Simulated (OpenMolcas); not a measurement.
**ClNa (SMILES [Na][Cl]) at FNO-MP2/cc-pCVTZ (RICD fitting, virtual fraction 0.2)**

What is the energy change on altering one bond length of ClNa at FNO-MP2/cc-pCVTZ (RICD fitting, virtual fraction 0.2)? 

The results are computed with OpenMolcas 26.06.

### 1 The system as given

ClNa has 2 atoms, charge 0, and is taken as a singlet. SMILES: `[Na][Cl]`. Geometry: relaxed at PBE0-D4/def2-TZVP.

Bond lengths: Na1–Cl2 2.358 Å.

### 2 The energy at FNO-MP2/cc-pCVTZ (RICD fitting, virtual fraction 0.2)

job.input

```
&GATEWAY
BASLIB=$CurrDir
COORD
2
bohr
Na    -1.87007297     0.57466571    -0.97698841
Cl     1.92581989    -0.68823825     0.98454731
BASIS=cc-pCVTZ
GROUP=NoSym
RICD
&SEWARD
&SCF
PRORBITALS=0
&MBPT2
FNOMP2=0.2
DOMP2
FROZEN=6
```

The basis set cc-pCVTZ is read from a file made from the Basis Set Exchange's data (not shown).

Launch:

```bash
$ export MOLCAS_MEM=1860
$ pymolcas job.input > job.log
```

The program printed, shortened:

```text
--- Start Module: gateway ---
[...]
       Convergence after   9 Iterations
[...]
      Dipole Moment (debye):
[... 20 lines left out ...]
WARNING!
[... 10 lines left out ...]
      Nuclear repulsion energy =   41.97073435
[...]
       Reference weight ( Cref**2 )         =        0.91964
::    Total MBPT2 energy                             -621.8436404861
[...]
--- Stop Module: mbpt2 /rc=_RC_ALL_IS_WELL_ ---
[...]
```

It took 6.6 s on 1 thread of Arm Neoverse V1, shared host; peak memory 0.088 GiB.

### 3 The distorted shape

job.inp

```
* ClNa FNO-MP2

&GATEWAY
 BasLib = $CurrDir
 Coord
 2
 bohr
 Na    -2.81908398     0.89040493    -1.46739123
 Cl     1.92581989    -0.68823825     0.98454731
 Basis = cc-pCVTZ
 Group = NoSym
 RICD

&SEWARD

&SCF
 PrOrbitals = 0

&MBPT2
 FNOMP2 = 0.2
 DoMP2
 Frozen = 6
```

The basis set cc-pCVTZ is read from a file made from the Basis Set Exchange's data (not shown).

Launch:

```bash
$ export MOLCAS_MEM=1860
$ pymolcas job.inp > job.log
```

The program printed, shortened:

```text
--- Start Module: gateway ---
[...]
       Convergence after   9 Iterations
[...]
      Dipole Moment (debye):
[... 20 lines left out ...]
WARNING!
[... 10 lines left out ...]
      Nuclear repulsion energy =   33.57632061
[...]
       Reference weight ( Cref**2 )         =        0.91834
::    Total MBPT2 energy                             -621.8252116155
[...]
--- Stop Module: mbpt2 /rc=_RC_ALL_IS_WELL_ ---
[...]
```

It took 6.3 s on 1 thread of Arm Neoverse V1, shared host; peak memory 0.092 GiB.

### 4 Results

Level: FNO-MP2/cc-pCVTZ (RICD fitting, virtual fraction 0.2), 6 core orbitals frozen.

| quantity | value |
| --- | --- |
| first shape: total energy | -621.84364 Eh |
| first shape: dipole moment (mean-field density) | 9.15 D |
| first shape: HOMO energy (Hartree–Fock orbitals) | -9.59 eV |
| first shape: LUMO energy (Hartree–Fock orbitals) | -0.44 eV |
| first shape: HOMO–LUMO gap (Hartree–Fock orbitals) | 9.15 eV |
| first shape: correlation energy (6 core orbitals frozen) | -389.2 mEh |
| distorted shape: total energy | -621.82521 Eh |
| distorted shape: dipole moment (mean-field density) | 11.85 D |
| distorted shape: HOMO energy (Hartree–Fock orbitals) | -8.83 eV |
| distorted shape: LUMO energy (Hartree–Fock orbitals) | -0.86 eV |
| distorted shape: HOMO–LUMO gap (Hartree–Fock orbitals) | 7.97 eV |
| distorted shape: correlation energy (6 core orbitals frozen) | -390.6 mEh |
| energy change with the Na1–Cl2 bond stretched from 2.358 to 2.947 Å | 0.501 eV |

In words: With the Na1–Cl2 bond stretched from 2.358 to 2.947 Å the energy rises by 0.50 eV (11.6 kcal/mol). The first shape isn't relaxed at this level, so the change isn't measured from a minimum.
